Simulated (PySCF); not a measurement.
# triplet BHCl2: levels of theory compared

Wanted: a comparison of 6 runs (UB2PLYP/STO-3G, UB3LYP/STO-3G, UPBE0/STO-3G, NEVPT2(4,4)/STO-3G, ROCCSD(T)/STO-3G, FCI/STO-3G) of triplet BHCl2. The job is set up through a Python script.

Program for the calculation: PySCF 2.14.0.

23 further runs of the same task are left out: 10 that didn't finish, 13 set aside as unsound or not needed.

### Step 1. Starting point

The species is BHCl2 (4 atoms), meant as a triplet with charge 0. As SMILES of the parent species, `[H]B(Cl)Cl`. Geometry: relaxed at GFN2-xTB. That shape belongs to the parent species and isn't relaxed for this state.

Bond lengths: B1–Cl2 1.701 Å, B1–Cl3 1.702 Å, B1–H4 1.173 Å. Angles: Cl2–B1–Cl3 120.2°, Cl2–B1–H4 119.9°, Cl3–B1–H4 119.9°.

### Step 2. A single-point energy at UB2PLYP/STO-3G (run 1)

Input file run.py:

```python
from pyscf import gto, dft, mp

mol = gto.M(
    atom='''
B     -0.127122    -0.212311     0.002192
Cl     3.086660    -0.275446     0.023773
Cl    -1.688546     2.598978    -0.033051
H     -1.270992    -2.111221     0.007086
''',
    max_memory=1860,
    unit='bohr',
    basis='sto-3g',
    verbose=3,
    spin=2,
)

ks = dft.UKS(mol)
ks.xc = '0.53*HF + 0.47*B88, 0.73*LYP'
ks.conv_tol = 1e-10
ks.grids.level = 5
ks.kernel()
if not ks.converged:
    ks = ks.newton().run(ks.mo_coeff, ks.mo_occ)

pt = mp.MP2(ks, frozen=11).run()
etot = ks.e_tot + 0.27 * pt.e_corr
print('PT2 part  %.8f' % (0.27 * pt.e_corr))
print(f'total energy: {etot:.8f} hartree')
```

Launch:

```
$ OMP_NUM_THREADS=1 python run.py
```

Log:

```text
WARN: HOMO 0.0309670186390787 >= LUMO -0.37792800195943

WARN: HOMO -0.140587521081628 >= LUMO -0.184973051220551

WARN: HOMO -0.109203844345674 >= LUMO -0.174703990477845

WARN: HOMO -0.114503848930659 >= LUMO -0.172612618390915

WARN: HOMO -0.113176126416541 >= LUMO -0.172404360461379

WARN: HOMO -0.112938213193574 >= LUMO -0.172539244483663

WARN: HOMO -0.112811929608903 >= LUMO -0.172570784356561

WARN: HOMO -0.112807879556715 >= LUMO -0.172584787178608

WARN: HOMO -0.11280675567525 >= LUMO -0.172583874150969

WARN: HOMO -0.112806189542916 >= LUMO -0.172583427522225

WARN: HOMO -0.112806083428843 >= LUMO -0.172583307533034

WARN: HOMO -0.112806020519001 >= LUMO -0.172583331823486

converged SCF energy = -934.952332164373  <S^2> = 2.0038175  2S+1 = 3.0025439
E(UMP2) = -935.014705717527  E_corr = -0.0623735531536234
E(SCS-UMP2) = -935.013945234065  E_corr = -0.0616130696911234
PT2 part  -0.01684086
total energy: -934.96917302 hartree
```

Wall time 6 s (1 thread of Arm Neoverse V1, shared host); peak memory 0.22 GiB.

### Step 3. A single-point energy at UB3LYP/STO-3G (run 2)

Input file calc.py:

```python
from pyscf import gto, dft

mol = gto.Mole()
mol.atom = [
    ('B', (-0.067270, -0.112350, 0.001160)),
    ('Cl', (1.633390, -0.145760, 0.012580)),
    ('Cl', (-0.893540, 1.375320, -0.017490)),
    ('H', (-0.672580, -1.117210, 0.003750)),
]
mol.verbose = 3
mol.spin = 2
mol.basis = 'sto-3g'
mol.max_memory = 1860
mol.charge = 0
mol.build()

mf = dft.UKS(mol)
mf.xc = 'b3lyp'
mf.conv_tol = 1e-10
mf.grids.level = 5
mf.kernel()
if not mf.converged:
    mf = mf.newton().run(mf.mo_coeff, mf.mo_occ)

energy = mf.e_tot
print('Final energy', energy)
```

Launch:

```
$ OMP_NUM_THREADS=1 python calc.py
```

Log:

```text
WARN: HOMO -0.0355874719092776 >= LUMO -0.364861648557453

WARN: HOMO -0.0734952932621542 >= LUMO -0.220390868593345

WARN: HOMO -0.0479652026487859 >= LUMO -0.218477706126268

WARN: HOMO -0.0522410214031218 >= LUMO -0.217429165146165

WARN: HOMO -0.0514647907510845 >= LUMO -0.217235578257246

WARN: HOMO -0.0514192221890342 >= LUMO -0.217239664898398

WARN: HOMO -0.0514335362514545 >= LUMO -0.217269374999111

WARN: HOMO -0.0514227522521832 >= LUMO -0.217274145663343

WARN: HOMO -0.0514230364398161 >= LUMO -0.217275148021059

WARN: HOMO -0.0514228355038347 >= LUMO -0.217275131265691

converged SCF energy = -935.34912777784  <S^2> = 2.0017082  2S+1 = 3.0011386
Final energy -935.3491277778404
```

It took 5.7 s on 1 thread of Arm Neoverse V1, shared host; peak memory 0.22 GiB.

### Step 4. The energy at UPBE0/STO-3G (run 3)

Input file job.py:

```python
from pyscf import gto, dft

system = gto.Mole()
system.atom = '''
B     -0.127122    -0.212311     0.002192
Cl     3.086660    -0.275446     0.023773
Cl    -1.688546     2.598978    -0.033051
H     -1.270992    -2.111221     0.007086
'''
system.basis = 'sto-3g'
system.verbose = 3
system.spin = 2
system.max_memory = 1860
system.unit = 'bohr'
system.build()

ks = dft.UKS(system)
ks.xc = 'pbe0'
ks.grids.level = 5
ks.conv_tol = 1e-10
ks.kernel()
if not ks.converged:
    ks = ks.newton().run(ks.mo_coeff, ks.mo_occ)

e_tot = ks.e_tot
print(f'total energy: {e_tot:.8f} hartree')
```

Launch:

```
$ OMP_NUM_THREADS=1 python job.py
```

Log:

```text
WARN: HOMO -0.0288288260348379 >= LUMO -0.369153741577243

WARN: HOMO -0.0853054923494043 >= LUMO -0.21832854477496

WARN: HOMO -0.0590627879138929 >= LUMO -0.214851864142435

WARN: HOMO -0.0639634434048539 >= LUMO -0.213671796412219

WARN: HOMO -0.0630736524023147 >= LUMO -0.213466067706151

WARN: HOMO -0.0630700153533525 >= LUMO -0.213508347854111

WARN: HOMO -0.0630768950579411 >= LUMO -0.213540341472444

WARN: HOMO -0.0630596332661305 >= LUMO -0.213545549462897

WARN: HOMO -0.0630603534536767 >= LUMO -0.213547103660522

WARN: HOMO -0.0630602414715043 >= LUMO -0.21354709956206

WARN: HOMO -0.0630602103912888 >= LUMO -0.213547098603722

converged SCF energy = -935.057596899901  <S^2> = 2.0022167  2S+1 = 3.0014774
total energy: -935.05759690 hartree
```

Run time: 5.4 s. Hardware: 1 thread of Arm Neoverse V1, shared host; peak memory 0.22 GiB.

Runs 4 to 5 aren't shown in full; the table further down has their settings and results.

### Step 5. The energy at FCI/STO-3G (run 6)

Input file input.py:

```python
from pyscf import gto, mcscf

mol = gto.M(
    atom=[
    ('B', (-0.067270, -0.112350, 0.001160)),
    ('Cl', (1.633390, -0.145760, 0.012580)),
    ('Cl', (-0.893540, 1.375320, -0.017490)),
    ('H', (-0.672580, -1.117210, 0.003750)),
],
    charge=0,
    basis='sto-3g',
    spin=2,
    max_memory=1860,
    verbose=4,
)

mf = mol.ROHF()
mf.conv_tol = 1e-10
mf.kernel()
if not mf.converged:
    mf = mf.newton().run(mf.mo_coeff, mf.mo_occ)

cas = mcscf.CASCI(mf, mf.mo_coeff.shape[-1] - 11, (mol.nelec[0] - 11, mol.nelec[1] - 11))  # full CI above the frozen core
cas.fix_spin_(ss=2.0)
cas.kernel()
e_final = cas.e_tot
print('Final energy', e_final)
```

Launch:

```
$ OMP_NUM_THREADS=1 python input.py
```

Log:

```text
PySCF version 2.14.0

[INPUT] num. atoms = 4
[INPUT] num. electrons = 40
[INPUT] charge = 0
[INPUT] spin (= nelec alpha-beta = 2S) = 2
[INPUT] symmetry False subgroup None
[INPUT] Mole.unit = angstrom
[INPUT] Symbol           X                Y                Z      unit          X                Y                Z       unit  Magmom
[INPUT]  1 B     -0.067270000000  -0.112350000000   0.001160000000 AA   -0.127121876399  -0.212310730095   0.002192082304 Bohr   0.0
[INPUT]  2 Cl     1.633390000000  -0.145760000000   0.012580000000 AA    3.086659754603  -0.275446479917   0.023772754647 Bohr   0.0
[INPUT]  3 Cl    -0.893540000000   1.375320000000  -0.017490000000 AA   -1.688545881344   2.598978133637  -0.033051309919 Bohr   0.0
[INPUT]  4 H     -0.672580000000  -1.117210000000   0.003750000000 AA   -1.270991996860  -2.111220923625   0.007086472967 Bohr   0.0

nuclear repulsion = 114.167853253251
number of shells = 14
number of NR pGTOs = 72
number of NR cGTOs = 24
basis = sto-3g
ecp = {}

[... 47 lines left out ...]
converged SCF energy = -933.923310043711
[... 1 line left out ...]
******** <class 'pyscf.mcscf.casci.CASCI'> ********
CAS (10e+8e, 13o), ncore = 11, nvir = 0
natorb = False
canonicalization = True
sorting_mo_energy = False
******** <class 'pyscf.fci.addons.SpinPenaltyFCISolver'> ********
max. cycles = 200
conv_tol = 1e-08
davidson only = True
linear dependence = 1e-12
level shift = 0.001
max iter space = 12
nroots = 1
pspace_size = 400
spin = None
Density matrix diagonal elements [1.99637987 1.99731157 1.97673174 1.97879453 1.97333366 1.99487429
 1.99618085 1.98393957 1.02197501 1.00744546 0.03437137 0.02155176
 0.01711031]
CASCI converged
CASCI E = -933.992646321555  E(CI) = -58.3163223529344  S^2 = 2.0000000
Final energy -933.9926463215546
```

It took 12 s on 1 thread of Arm Neoverse V1, shared host; peak memory 0.2 GiB.

### Step 6. All runs side by side

| run | level | frozen core orbitals | integration grid | energy (Eh) | dipole moment (D) of the reference | ⟨S²⟩ | wall time |
| --- | --- | --- | --- | --- | --- | --- | --- |
| 1 | UB2PLYP/STO-3G | 11 | 5 | -934.969173 | 0.70 | 2.004 | 6 s |
| 2 | UB3LYP/STO-3G | – | 5 | -935.349128 | 0.50 | 2.002 | 5.7 s |
| 3 | UPBE0/STO-3G | – | 5 | -935.057597 | 0.61 | 2.002 | 5.4 s |
| 4 | NEVPT2(4,4)/STO-3G | – | – | -933.971346 | 1.18 | – | 2 s |
| 5 | ROCCSD(T)/STO-3G | 11 | – | -933.992107 | 1.18 | 2.000 | 1.1 s |
| 6 | FCI/STO-3G | 11 | – | -933.992646 | 1.18 | – | 12 s |

### Step 7. Results

| quantity | value |
| --- | --- |
| run 6: total energy | -933.99265 Eh |
| run 6: dipole moment (Hartree–Fock density) | 1.18 D |
| run 6: correlation energy (11 core orbitals frozen) | -69.3 mEh |

In words: Against full CI in this basis: ROCCSD(T) +0.5 mEh. Over runs 1, 2, 3 the dipole moment (its size) runs from 0.50 D (UB3LYP/STO-3G) to 0.70 D (UB2PLYP/STO-3G). A double hybrid's value is that of its SCF part. Totals of different functionals can't be ranked against each other. In runs 1, 2, 3, 4, 5, 6 the basis is minimal, so the values are rough. All runs together took 32 s, the longest 12 s.
